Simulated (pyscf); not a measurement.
Elementary routes open to `[Cl][Ti]([Cl])([Cl])[SeH]` + `[H][H]` in the gas phase (singlet surface):
A. `[Cl][TiH]([Cl])[SeH]` + `[ClH]` (Cl–Ti, H–H broken; H–Ti, Cl–H formed)
B. `[SeH2]` + `[Cl][TiH]([Cl])[Cl]` (Se–Ti, H–H broken; H–Se, H–Ti formed)

Structures and frequencies: ωB97X-D3(BJ)/def2-SVP in PySCF.

Q: Rank the routes by free-energy barrier at 298 K, lowest first, for ωB97M-D3(BJ)/def2-TZVP energies (ideal gas, 1 atm, RRHO with modes under 100 cm⁻¹ raised to 100, one conformer, R ln 2 for chiral ones without a mode under 150 cm⁻¹).

A: B (38.4 kcal/mol), A (47.6 kcal/mol)

Route B is the fastest of these, ahead of the next by 9.2 kcal/mol. The most stable products are those of B, though they too lie uphill from the reactants, so kinetics and thermodynamics agree. At 1200 K B is still the fastest. A: On the product side the descent ends in an adduct with a Cl–Ti contact (not fully relaxed), 5.3 kcal/mol under the separated species and 3.7 kcal/mol under the saddle at ωB97X-D3(BJ)/def2-TZVP. B: On the product side the descent ends in an adduct with a Se–Ti contact, 13.7 kcal/mol under the separated species and 12.3 kcal/mol under the saddle at ωB97X-D3(BJ)/def2-TZVP. Only these routes are compared; each barrier is that of the saddle found, and lower ones may exist. Elements up to Kr have no core potential and no relativistic terms here.
